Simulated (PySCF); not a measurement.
Structure problem from calculated spectra and properties.

Elements present: C, H, N and O. Monoisotopic mass: 84.0324 u.

| Quantity | Value |
| --- | --- |
| 13C NMR | chemical shifts (computed TMS as zero) by class: 187.0 (1 C), 167.6 (1 C), 13.4 (1 C) ppm [GIAO B3LYP/pcSseg-2] |
| Valence photoelectron | vertical ionisation energy: 10.62 eV [ΔSCF PBE0/def2-SVPD] |
| Dipole | 2.01 D [PBE0/def2-SVPD] |
| Triplet | lowest triplet excitation (Tamm–Dancoff): 4.60 eV [TDA PBE0/def2-SVPD] |
| NMR, other nuclei | isotropic shieldings of nuclei other than C and H, by class: -150 (1 N), -20 (1 N), -96 (1 O) ppm [GIAO B3LYP/pcSseg-2] |
| Rotational structure | rotational constants A, B, C: 9.773, 3.768, 2.767 GHz [PBE0-D3(BJ)/def2-SVP] |
| Couplings | largest of the computed one-bond spin–spin couplings (means over like bonds): 13C–1H +218.1, 13C–1H +138.0 (×3), 13C–13C +65.8, 17O–13C +42.9, 17O–15N -42.0, 15N–13C +6.3, 15N–13C +6.1, 15N–13C +0.6 Hz [B3LYP/pcJ-1, spin–dipole term left out for some pairs] |
| UV, first state | lowest singlet excitation: 6.12 eV (203 nm, f = 0.005) [TDDFT PBE0/def2-SVPD] |
| Polarisability | 49.4 au [PBE0/def2-SVPD] |

Gas-phase values; electronic properties from PySCF, density fitting. Levels stand in brackets. Geometry: PBE0-D3(BJ)/def2-SVP; no solvent, vibrations or thermal averaging. Each NMR value is the plain mean over a class of atoms that symmetry, rotation or inversion makes alike.

**Question.** Which formula fits the mass and the elements?

**Answer.** C3H4N2O (calculated 84.0324). No other formula that holds each of these elements comes within 0.0003 u with a fitting electron parity and a possible valence count.

**Question.** Propose a structure and show how it fits.

**Answer.** Numbering: `[CH3:1][c:2]1[n:3][cH:4][n:5][o:6]1`. Its formula, C3H4N2O, gives 3 degrees of unsaturation: 1 ring and 2 π bonds in the structure found (Kekulé form). 3 carbons fall into 3 classes; from least to most shielded: substituted aromatic carbon [C2] (187.0 ppm), aromatic CH next to a ring nitrogen [C4] (167.6 ppm), benzylic-type carbon [C1] (13.4 ppm). The other shieldings belong to: -150 ppm, pyridine-type nitrogen [N5]; -20 ppm, pyridine-type nitrogen [N3]; -96 ppm, ring oxygen [O6]. The couplings run between: +218.1 Hz, aromatic CH next to a ring nitrogen [C4] and its hydrogen; +138.0 Hz, benzylic-type carbon [C1] and its hydrogen (with 2 like pairs); +65.8 Hz, benzylic-type carbon [C1] and substituted aromatic carbon [C2]; +42.9 Hz, ring oxygen [O6] and substituted aromatic carbon [C2]; -42.0 Hz, ring oxygen [O6] and pyridine-type nitrogen [N5]; +6.3 Hz, pyridine-type nitrogen [N3] and aromatic CH next to a ring nitrogen [C4]; +6.1 Hz, pyridine-type nitrogen [N5] and aromatic CH next to a ring nitrogen [C4]; +0.6 Hz, pyridine-type nitrogen [N3] and substituted aromatic carbon [C2]. S1 is mainly HOMO−1→LUMO (weight 0.99); the largest Löwdin shares of the orbital it empties are 0.48 on a pyridine-type nitrogen, 0.30 on a pyridine-type nitrogen, 0.08 on the aromatic CH next to a ring nitrogen and 0.07 on the substituted aromatic carbon, of the orbital it fills 0.23 on the substituted aromatic carbon, 0.21 on a pyridine-type nitrogen, 0.17 on the ring oxygen and 0.14 on the aromatic CH next to a ring nitrogen. The first electron is taken from the HOMO, whose largest Löwdin shares are 0.37 on a pyridine-type nitrogen, 0.16 on the substituted aromatic carbon, 0.16 on the aromatic CH next to a ring nitrogen and 0.13 on a pyridine-type nitrogen. By its constants the optimised geometry is an asymmetric top. Structure: `Cc1ncno1`. Computed isomers that give other values at the same levels: `N#CCC(N)=O` (rotational constant A: 9.312 GHz; this holds for the one conformer computed); `[H]/N=C(\C#N)OC` (rotational constant A: 9.290 GHz; this holds for the one conformer computed). The assignments are read from this structure; whether some other isomer fits the data as well wasn't checked.

Wall-clock times with 10 atoms in the input: B3LYP/pcJ-1 indirect spin-spin coupling, 20 s; B3LYP/pcSseg-2 NMR shielding, 26 s; PBE0-D3(BJ)/def2-SVP geometry optimisation (3 runs), 26 to 61 s each; TDDFT PBE0/def2-SVPD, 47 s. They ran on one thread of Arm Neoverse V1 (where recorded). This isn't a like-for-like benchmark. Some hosts were shared with other jobs, which can slow a run.
